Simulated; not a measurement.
Input (RI-MP2/aug-cc-pVQZ):
A basis named .json is the Basis Set Exchange file of that set.

Input:
```yaml
crystal:
  periodic: [false, false, false]
  atoms:
    - {symbol: C, position_ang: [-0.00000000, -0.00000000, -0.73641303]}
    - {symbol: N, position_ang: [0.00000000, 0.00000000, 0.42763309]}
    - {symbol: H, position_ang: [0.00000000, 0.00000000, 1.42504654]}
basis:
  gaussian:
    orbitals: aug-cc-pVQZ
    fitting: {mean_field: def2-universal-jkfit, correlation: aug-cc-pVQZ-RIFIT.json}
magnetization: {spin_polarized: false}
correlation: {method: mp2, electrons: outside_noble_gas}
```

Output:

```
Functional definition: HF
integrals: 0.11 GiB planned
170 factors; integrals over basis functions are off by at most 2.2e0 eV
mean field: 0.30 GiB planned
mean field evaluation 1: about -2526.6738 eV, gradient 2.5e1 eV
mean field evaluation 2: about -2527.5948 eV, gradient 1.3e1 eV
mean field evaluation 4: about -2527.9204 eV, gradient 8.5e-1 eV
mean field evaluation 8: about -2527.9229 eV, gradient 9.0e-7 eV
mean field -2527.92286924 eV, -92.8994519568 hartree, gradient 9.0e-7 eV, S^2 0.000000; 0 other end points of the search recorded, 0 dependent functions left out
2 core orbitals not correlated
416 factors; their error is unknown
reference -2527.92286924 eV, -92.8994519568 hartree; 5, 5 occupied and 199, 199 virtual orbitals, 416 factors
second order -9.70615218 eV of doubles, -0.00000000 eV of singles
Total energy: -2537.62902142 eV, -93.2561464704 hartree
```
